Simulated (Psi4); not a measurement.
# MP3/aug-cc-pVTZ run of H3O+ (oxonium)

What is the vertical singlet–triplet gap of H3O+ (oxonium) at MP3/aug-cc-pVTZ? 

The results are computed with Psi4 1.11.

**1. The system as given**

H3O+ has 4 atoms, charge +1, and is taken as a singlet. As SMILES, `[OH3+]`. Geometry: relaxed at PBE0-D4/def2-TZVP.

Bond lengths: O1–H2 0.978 Å, O1–H3 0.978 Å, O1–H4 0.978 Å. Angles: H2–O1–H3 113.0°, H2–O1–H4 113.0°, H3–O1–H4 113.0°.

**2. The energy at MP3/aug-cc-pVTZ**

Input file run_ase.py:

```python
import numpy as np
from ase.calculators.psi4 import Psi4
from ase import Atoms

atoms = Atoms(['O', 'H', 'H', 'H'], positions=[
    [0.181970, -0.056700, -0.052760],
    [0.219060, 0.918440, 0.015140],
    [-0.408890, -0.368290, -0.767380],
    [0.007860, -0.493450, 0.805020],
])
calc = Psi4(atoms=atoms, method='mp3', basis='aug-cc-pVTZ', memory='2200MB', num_threads=1, charge=1, multiplicity=1, label='psi4-calc')
calc.psi4.set_options({'puream': True, 'e_convergence': 1e-09, 'd_convergence': 1e-08, 'scf_type': 'pk', 'num_frozen_docc': 1, 'mp_type': 'conv'})
atoms.calc = calc

print(f'energy: {atoms.get_potential_energy():.6f} eV')
```

On the command line:

```console
python run_ase.py
```

psi4-calc.dat:

```text
[...]
  Running in c1 symmetry.
[...]
  Nuclear repulsion =   13.956307360664804
[...]
  Multiplicity = 1
[...]
  Nalpha       = 5
  Nbeta        = 5
[...]
    Number of basis functions: 115
[...]
   @RHF iter   1:   -76.29638461367321    1.00932e-03   2.66596e-03 ADIIS/DIIS
[...]
   @RHF iter   9:   -76.33987677829357   -4.83169e-12   4.04122e-09 DIIS
[...]
    Orbital Energies [Eh]
    ---------------------
    Doubly Occupied:
       1A    -21.000931     2A     -1.798453     3A     -1.134162
       4A     -1.134131     5A     -0.951389
[...]
  @RHF Final Energy:   -76.33987677829357
   => Energetics <=
    Nuclear Repulsion Energy =             13.9563073606648036
    One-Electron Energy =                -128.5542347031575332
    Two-Electron Energy =                  38.2580505641991593
    Total Energy =                        -76.3398767782935579
[...]
 Multipole Moments:
 ------------------------------------------------------------------------------------
     Multipole            Electronic (a.u.)      Nuclear  (a.u.)        Total (a.u.)
 ------------------------------------------------------------------------------------
 L = 1.  Multiply by 2.5417464519 to convert [e a0] to [Debye]
 Dipole X            :          0.0038379           -0.5737000           -0.5698620
 Dipole Y            :         -0.0011695            0.1787591            0.1775896
 Dipole Z            :         -0.0011364            0.1663531            0.1652167
 Magnitude           :                                                    0.6193362
[...]
	SCS-MP2 Total Energy (a.u.)        :   -76.59937975643568
	SOS-MP2 Total Energy (a.u.)        :   -76.59902257116276
[...]
	SOS-PI-MP2 Total Energy (a.u.)     :   -76.61895686292193
[...]
	MP2 Total Energy (a.u.)            :   -76.60009412698152
[...]
	SCS-MP3 Total Energy (a.u.)        :   -76.60103538466407
[...]
	MP3 Total Energy (a.u.)            :   -76.60671663989510
[...]
```

The script printed:

```text
energy: -2084.574939 eV
```

Wall time 28 s (1 thread of AMD EPYC 7R43 (Zen 3), shared host); peak memory 1.7 GiB.

**3. The triplet, same level**

Input file input.json:

```json
{
 "schema_name": "qcschema_input",
 "schema_version": 1,
 "molecule": {
  "schema_name": "qcschema_molecule",
  "schema_version": 2,
  "symbols": ["O", "H", "H", "H"],
  "geometry": [0.34387346, -0.10714747, -0.09970195, 0.4139634, 1.73560006, 0.02861045, -0.77269012, -0.69596723, -1.45013803, 0.01485325, -0.93248536, 1.52126732],
  "molecular_charge": 1,
  "molecular_multiplicity": 3,
  "fix_symmetry": "c1"
 },
 "driver": "energy",
 "model": {
  "method": "mp3",
  "basis": "aug-cc-pVTZ"
 },
 "keywords": {
  "reference": "uhf",
  "puream": true,
  "e_convergence": 1e-09,
  "d_convergence": 1e-08,
  "scf_type": "pk",
  "num_frozen_docc": 1,
  "maxiter": 100,
  "mp_type": "conv"
 }
}
```

On the command line:

```console
psi4 --qcschema input.json -n 1 --memory 2200MB
```

stdout:

```text
[...]
  Running in c1 symmetry.
[...]
  Nuclear repulsion =   13.956307389084099
[...]
  Multiplicity = 3
[...]
  Nalpha       = 6
  Nbeta        = 4
[...]
    Number of basis functions: 115
[...]
   @UHF iter   1:   -75.88133438992691    4.16060e-01   3.03604e-03 DIIS/ADIIS
[...]
   @UHF iter  12:   -75.96323540207719   -5.01643e-12   3.01221e-09 DIIS
[...]
   @S^2 Observed:                2.004397338E+00
[...]
    Orbital Energies [Eh]
    ---------------------
    Alpha Occupied:
       1A    -21.257042     2A     -2.063419     3A     -1.327716
       4A     -1.327692     5A     -1.286236     6A     -0.476380
    Alpha Virtual:
       7A     -0.160817     8A     -0.160808     9A     -0.106826
      10A     -0.071614    11A     -0.057705    12A     -0.057694
      13A     -0.022048    14A     -0.022046    15A      0.008823
      16A      0.008830    17A      0.009001    18A      0.106360
      19A      0.152168    20A      0.160661    21A      0.162846
      22A      0.162855    23A      0.175031    24A      0.175043
      25A      0.272997    26A      0.273001    27A      0.353621
[...]
  @UHF Final Energy:   -75.96323540207719
   => Energetics <=
    Nuclear Repulsion Energy =             13.9563073890840990
    One-Electron Energy =                -126.4785162070181173
    Two-Electron Energy =                  36.5589734158568263
    Total Energy =                        -75.9632354020771885
  UHF NO Occupations:
  HONO-2 :    4  A 1.9981301
  HONO-1 :    5  A 1.0000000
[...]
 Multipole Moments:
 ------------------------------------------------------------------------------------
     Multipole            Electronic (a.u.)      Nuclear  (a.u.)        Total (a.u.)
 ------------------------------------------------------------------------------------
 L = 1.  Multiply by 2.5417464519 to convert [e a0] to [Debye]
 Dipole X            :          0.5732050           -0.5737000           -0.0004950
 Dipole Y            :         -0.1786506            0.1787591            0.0001084
 Dipole Z            :         -0.1661166            0.1663531            0.0002365
 Magnitude           :                                                    0.0005592
[...]
	SCS-MP2 Total Energy (a.u.)        :   -76.17909943883855
	SOS-MP2 Total Energy (a.u.)        :   -76.17775727597798
[...]
	SOS-PI-MP2 Total Energy (a.u.)     :   -76.19425895858573
[...]
	MP2 Total Energy (a.u.)            :   -76.18178376455967
[...]
	SCS-MP3 Total Energy (a.u.)        :   -76.18274394881163
[...]
	MP3 Total Energy (a.u.)            :   -76.19636180445204
[...]
```

The result, in JSON:

```text
{
 "driver": "energy",
 "model": {
  "method": "mp3",
  "basis": "aug-cc-pVTZ"
 },
 "success": true,
 "return_result": -76.19636180445204,
 "properties": {
  "calcinfo_nbasis": 115,
  "calcinfo_nmo": 115,
  "calcinfo_nalpha": 6,
  "calcinfo_nbeta": 4,
  "calcinfo_natom": 4,
  "nuclear_repulsion_energy": 13.956307389084099,
  "return_energy": -76.19636180445204,
  "scf_one_electron_energy": -126.47851620701812,
  "scf_two_electron_energy": 36.558973415856826,
  "scf_dipole_moment": [-0.0004949879997193651, 0.00010843188832637685, 0.00023649394105754173],
  "scf_total_energy": -75.96323540207719,
  "scf_iterations": 12,
  "mp2_same_spin_correlation_energy": -0.05353153640494679,
  "mp2_opposite_spin_correlation_energy": -0.1650168260775326,
  "mp2_singles_energy": 0.0,
  "mp2_doubles_energy": -0.21854836248247939,
  "mp2_correlation_energy": -0.21854836248247977,
  "mp2_total_energy": -76.18178376455967
 }
}
```

Run time: 67 s. Hardware: 1 thread of AMD EPYC 7R43 (Zen 3), shared host; peak memory 1.8 GiB.

**4. Summary of results**

At MP3/aug-cc-pVTZ, 1 core orbital frozen:

| quantity | value |
| --- | --- |
| singlet: total energy | -76.60672 Eh |
| singlet: HOMO energy (Hartree–Fock orbitals) | -25.89 eV |
| singlet: LUMO energy (Hartree–Fock orbitals) | -4.67 eV |
| singlet: HOMO–LUMO gap (Hartree–Fock orbitals) | 21.22 eV |
| singlet: correlation energy (1 core orbital frozen) | -266.8 mEh |
| triplet: total energy | -76.19636 Eh |
| triplet: HOMO energy (Hartree–Fock orbitals) (highest over α and β) | -12.96 eV |
| triplet: LUMO energy (Hartree–Fock orbitals) (lowest over α and β) | -11.96 eV |
| triplet: correlation energy (1 core orbital frozen) | -233.1 mEh |
| triplet: ⟨S²⟩ of the reference determinant | 2.004 |
| vertical energy of the triplet above the singlet | 11.166 eV |

**Reading.** At this shape the triplet lies 11.17 eV (258 kcal/mol) above the singlet.
